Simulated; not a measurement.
**A barrier at the coupled-cluster level**

Start structure (BH₂ClO, closed shell), relaxed at PBE0-D4/def2-TZVP:

B1  (0.062, 0.318, 0.014)
H2  (0.624, 0.599, 1.029)
O3  (-0.309, -0.935, -0.294)
H4  (-0.074, -1.572, 0.385)
Cl5  (-0.302, 1.591, -1.134)
(Å)

The step: BH₂ClO ([OH][BH][Cl]) → BClO + H₂; bonds formed: H2–H4; bonds broken: B1–H2, O3–H4. Computed with an electronic-structure code (basis: def2-TZVPP and def2-QZVPP); correlated methods freeze the cores. Extrapolation: Hartree–Fock as exp(−7.88 √X), correlation as X^−2.97. Energies below are by CCSD(T) at an estimated basis limit (MP2 extrapolated from triple and quadruple zeta, plus CCSD(T) − MP2 in triple zeta).

Task: What are the electronic barrier and the energy of the step, from the start structure to the end structure? (Judge from chemistry; the value comes from the calculation.)

Result: Computed: Barrier 63.63 kcal/mol; step energy 25.01 kcal/mol (uphill); reverse barrier, their difference, 38.62 kcal/mol. Barrier and step energy count from the start structure, the reverse barrier from the end structure.

The saddle point: One imaginary mode of 1514i cm⁻¹.
| pair | start (Å) | saddle (Å) | end (Å) |
| --- | --- | --- | --- |
| H2–H4 | 2.37 | 0.98 | 0.75 |
| B1–H2 | 1.19 | 1.41 | 3.31 |
| O3–H4 | 0.96 | 1.41 | 2.98 |

Zero-point energy (harmonic, PBE0-D4): ZPE is 18.12 kcal/mol at the start and 13.87 kcal/mol at the saddle, so the barrier goes from 63.63 to 59.39 kcal/mol.

First-order rate constant out of the start structure at 698 K by transition-state theory, with harmonic vibrational free energies alone and no tunnelling: ΔA‡ = 59.49 kcal/mol, so k = (kB T/h) exp(−ΔA‡/kB T) ≈ 10^-5 s⁻¹ (an order of magnitude at best: rotation, the number of equivalent paths and anharmonicity are left out).

T1 diagnostic: at most 0.018.

Labels in which every atom is bracketed show which atoms are joined, not bond orders.

For scale, one of the runs: CCSD(T)/def2-TZVPP, 132 basis functions, launched by `dft run in.yaml --threads 2 --pin off --events-out ev --progress --plain --max-ram 4352MiB`. Hardware: 2 CPU threads of an Intel Xeon 6975P-C, shared host. Wall time 3.5 s; peak host memory 0.74 GiB.
